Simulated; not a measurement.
# Other spins and charges of HGe–P–P, doublet at one geometry

Geometry (PBE0/def2-TZVP stationary point for this spin, not checked as a minimum):

```yaml
atoms:
  - { symbol: Ge, position_ang: [0.0000, -0.1888, 1.1549] }
  - { symbol: P, position_ang: [0.0000, 1.0639, -0.8847] }
  - { symbol: P, position_ang: [0.0000, -0.6592, -1.8895] }
  - { symbol: H, position_ang: [0.0000, 1.1684, 2.0212] }
```

Basis cc-pVDZ. Correlated methods freeze the noble-gas cores and the filled d shells of p-block atoms. Prefix R: restricted or restricted open-shell reference; prefix U: unrestricted. No spin–orbit coupling is included, and no scalar relativity.

Gaps are energies of the second state less the first, at fixed atoms, for a selection of the levels run; each method lands on the state that its own search finds for that charge and spin.

Unrestricted rows (U, and Kohn–Sham where it breaks symmetry) aren't spin-pure: their determinants' ⟨S²⟩ exceeds S(S+1) by up to 0.45, so they mix in states of higher spin. For open shells CISD is restricted-active-space CI with the open shells as a complete middle space. A value is left out where its run failed or describes another state than the reference as far as symmetry and spin tell, or, spin-broken singlets apart, can't be checked.

Question: PBE gives 1.196 eV for quartet less doublet. Estimate what UCCSDT(Q) gives in cc-pVDZ.

Answer: UCCSDT(Q) in cc-pVDZ gives 1.227 eV, so against it PBE is off by -0.031 eV, of which a good part can be the reference's own basis and frozen-core error.

```tsv
level	gap (eV)	error (meV)	⟨S²⟩ where 0.1 over S(S+1) (first / second)
UMP2	1.129	-98	1.17 / 4.20
CISD	1.180	-47	– / –
UCCSD	1.222	-5	1.17 / 4.20
UCCSD(T)	1.235	8	1.17 / 4.20
BCCD(T)	1.252	25	– / –
UCCSDT	1.225	-2	1.17 / 4.20
r2SCAN	1.022	-205	– / –
PBE0	1.186	-41	– / –
B3LYP	1.351	124	– / –
wB97M-V	1.420	193	– / –
B2PLYP	1.370	143	– / 3.91
RPA-PBE	1.366	139	– / –
```

In so small a basis the reference is far from its limit while semilocal and hybrid functionals are nearer theirs (RPA and double hybrids share part of the reference's basis error), so the functionals' errors here hold much of the reference's basis and frozen-core error, which can add to them or hide them.

Full CI isn't at hand for all of this; UCCSDT(Q) serves as the reference, and is uncertain by the last step of the cluster series or more. The frozen core follows each run's orbitals, which can shift R against U totals by a few meV for light atoms and by up to 0.1 eV past Ca.

Cost: 96 timed runs behind this (inputs of 4 atoms) took 2.4 s to 6.7 min of wall time each (median 21 s), on one thread of Arm Neoverse V1. For example: PBE0/cc-pVDZ (7 runs), 2.4 to 11 s each; B2PLYP/cc-pVDZ (6 runs), 9 to 22 s each; B97M-V/cc-pVDZ, 32 s; wB97M-V/cc-pVDZ (6 runs), 26 to 45 s each; BCCD(T)/cc-pVDZ (6 runs), 7 to 52 s each; CCSDT(Q)/cc-pVDZ (12 runs), 26 s to 6.7 min each. Launch command: `dft run in.yaml --threads 1 --pin off --events-out ev --progress --plain --max-ram 2393MiB`. Each time covers all that its run computed. The hosts were shared with other jobs. The program was a development build.
